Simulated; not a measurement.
**doublet AlH+: levels of theory compared**

We compute a comparison of 6 runs (UHSE06/3-21G, UPBE0/3-21G, UB2PLYP/cc-pVTZ, UPBE/cc-pVTZ, UBCCD(T)/3-21G, UCCSD(T)/cc-pVTZ) of doublet AlH+. 

Program for the calculation: unnamed code.

45 further runs of the same task are left out: 45 set aside as unsound or not needed.

**1. The system as given**

AlH+: 2 atoms, total charge +1, spin state doublet. As SMILES of the parent species, `[AlH]`. Geometry: relaxed at PBE0-D4/def2-TZVP. That shape belongs to the parent species and isn't relaxed for this state.

Bond lengths: Al1–H2 1.665 Å.

**2. A single-point energy at UHSE06/3-21G (run 1)**

run.yaml reads:

```yaml
crystal:
  periodic: [false, false, false]
  atoms:
    - {symbol: Al, position_ang: [-0.000000, 0.000000, -0.025640]}
    - {symbol: H, position_ang: [0.000000, -0.000000, 1.639110]}
basis:
  gaussian:
    orbitals: 3-21G.json
total_charge: 1
magnetization:
  spin_polarized: true
  initial_magnetization: 1
hamiltonian:
  xc: hse06
accuracy: high
```

The basis set 3-21G is read from a file made from the Basis Set Exchange's data (not shown).

Run with:

```console
dft run run.yaml --threads 1 --pin off --max-ram 3480MiB --events-out events.jsonl --progress --plain --runs-dir runs
```

What it wrote:

```text
Warning: RAYON_NUM_THREADS=1 ignored (pool sized by the plan → 1); use --threads N
Functional definition: HSE06
  name "HSE06"
  parameter a = 0.25
  parameter omega = 0.11/bohr
  exchange = pbe_x - a*pbe_x_sr(omega) + a*exact_x_sr(omega)
  correlation = pbe_c
280 factors; integrals over basis functions are off by at most 2.6e-9 eV
68 factors; integrals over basis functions are off by at most 5.7e-10 eV
mean field evaluation 1: about -6562.7824 eV, gradient 7.9e0 eV
mean field evaluation 2: about -6563.1391 eV, gradient 5.7e0 eV
mean field evaluation 4: about -6563.5974 eV, gradient 1.0e-1 eV
mean field evaluation 8: about -6563.5953 eV, gradient 8.1e-3 eV
mean field evaluation 16: about -6563.5953 eV, gradient 8.2e-9 eV
mean field -6563.59531701 eV, -241.2076789353 hartree, gradient 7.9e-9 eV, S^2 0.760053; 0 other end points of the search recorded, 0 dependent functions left out
reference -6563.59531959 eV, -241.2076790304 hartree; 7, 6 occupied and 8, 9 virtual orbitals, 280 factors
Total energy: -6563.59531959 eV, -241.2076790304 hartree
```

It took 0.97 s on 1 thread of Arm Neoverse V2, shared host; peak memory 0.092 GiB.

**3. A single-point energy at UPBE0/3-21G (run 2)**

molecule.yaml reads:

```yaml
crystal:
  periodic: [false, false, false]
  atoms:
    - {symbol: Al, position_ang: [-0.000000, 0.000000, -0.025640]}
    - {symbol: H, position_ang: [0.000000, -0.000000, 1.639110]}
basis:
  gaussian: {orbitals: 3-21G.json}
total_charge: 1
magnetization: {spin_polarized: true, initial_magnetization: 1}
hamiltonian: {xc: pbe0}
accuracy: high
```

The basis set 3-21G is read from a file made from the Basis Set Exchange's data (not shown).

Run with:

```console
dft run molecule.yaml --threads 1 --pin off --max-ram 3480MiB --events-out events.jsonl --progress --plain --runs-dir runs
```

What it wrote:

```text
Warning: RAYON_NUM_THREADS=1 ignored (pool sized by the plan → 1); use --threads N
Functional definition: PBE0
  name "PBE0"
  parameter a = 0.25
  parameter kappa = 0.804
  parameter beta = 0.06672455060314922
  exchange = (1 - a)*pbe_x(kappa = kappa, mu = beta*pi^2/3) + a*exact_x
  correlation = pbe_c(beta = beta)
280 factors; integrals over basis functions are off by at most 2.6e-9 eV
mean field evaluation 1: about -6563.0103 eV, gradient 7.6e0 eV
mean field evaluation 2: about -6563.4882 eV, gradient 4.6e0 eV
mean field evaluation 4: about -6563.7591 eV, gradient 4.1e-1 eV
mean field evaluation 8: about -6563.7601 eV, gradient 2.7e-2 eV
mean field evaluation 16: about -6563.7601 eV, gradient 4.5e-7 eV
mean field -6563.76012186 eV, -241.2137354019 hartree, gradient 2.2e-8 eV, S^2 0.760243; 0 other end points of the search recorded, 0 dependent functions left out
reference -6563.76012380 eV, -241.2137354733 hartree; 7, 6 occupied and 8, 9 virtual orbitals, 280 factors
Total energy: -6563.76012380 eV, -241.2137354733 hartree
```

Run time: 0.68 s. Hardware: 1 thread of Arm Neoverse V2, shared host.

Runs 3 to 5 aren't shown in full; the table further down has their settings and results.

**4. A single-point energy at UCCSD(T)/cc-pVTZ (run 6)**

job.yaml reads:

```yaml
crystal:
  periodic: [false, false, false]
  atoms:
    - {symbol: Al, position_ang: [-0.000000, 0.000000, -0.025640]}
    - {symbol: H, position_ang: [0.000000, -0.000000, 1.639110]}
basis:
  gaussian:
    orbitals: cc-pVTZ
total_charge: 1
magnetization:
  spin_polarized: true
  initial_magnetization: 1
correlation:
  method: ccsd_t
  frozen_orbitals: {Al: 5, H: 0}
accuracy: high
scf:
  omitted_lower_state_checks: [cluster_reference, increment]
```

Run with:

```console
dft run job.yaml --threads 1 --pin off --max-ram 3480MiB --events-out events.jsonl --progress --plain --runs-dir runs
```

What it wrote (excerpt; [...] marks lines left out):

```text
Warning: RAYON_NUM_THREADS=1 ignored (pool sized by the plan → 1); use --threads N
Functional definition: HF
  name "HF"
[...]
629 factors; integrals over basis functions are off by at most 3.7e-9 eV
[...]
mean field -6590.46797417 eV, -242.1952308711 hartree, gradient 4.6e-8 eV, S^2 0.785606; 0 other end points of the search recorded, 0 dependent functions left out
5 core orbitals not correlated: weight in the atoms' cores, before any rotation towards them, 1.000 or more for the frozen orbitals, at most 0.000 for the correlated occupied ones
reference -6590.46797417 eV, -242.1952308711 hartree; 2, 1 occupied and 41, 42 virtual orbitals, 629 factors
second order -0.89758379 eV of doubles, -0.00000000 eV of singles
cycle   1  -1.09985333 eV  change   -2.0e-1 eV  update   4.8e-2
[...]
cycle  21  -1.25552034 eV  change   8.8e-11 eV  update  1.2e-10
perturbative correction -0.01646696 eV, -0.0006051497 hartree
Total energy: -6591.73996147 eV, -242.2419755420 hartree
Checks for a lower state left out: cluster_reference, increment
```

It took 0.85 s on 1 thread of Arm Neoverse V2, shared host; peak memory 0.14 GiB.

**5. Overview of the runs**

```
run             level  frozen core orbitals  energy (Eh)   ⟨S²⟩  wall time
  1      UHSE06/3-21G                     –  -241.207679  0.760     0.97 s
  2       UPBE0/3-21G                     –  -241.213735  0.760     0.68 s
  3   UB2PLYP/cc-pVTZ                     5  -242.565679  0.769      1.5 s
  4      UPBE/cc-pVTZ                     –  -242.540193  0.756      1.4 s
  5    UBCCD(T)/3-21G                     5  -240.891473  0.785     0.22 s
  6  UCCSD(T)/cc-pVTZ                     5  -242.241976  0.786     0.85 s
```

**6. Summary of results**

| quantity | value |
| --- | --- |
| run 6: total energy | -242.24198 Eh |
| run 6: correlation energy (5 core orbitals frozen) | -46.7 mEh |
| run 6: (T) correction | -0.61 mEh |
| run 6: ⟨S²⟩ of the reference determinant | 0.786 |
| run 6: T1 diagnostic | 0.024 |

In words: Totals of different functionals can't be ranked against each other. All runs together took 5.6 s, the longest 1.5 s.
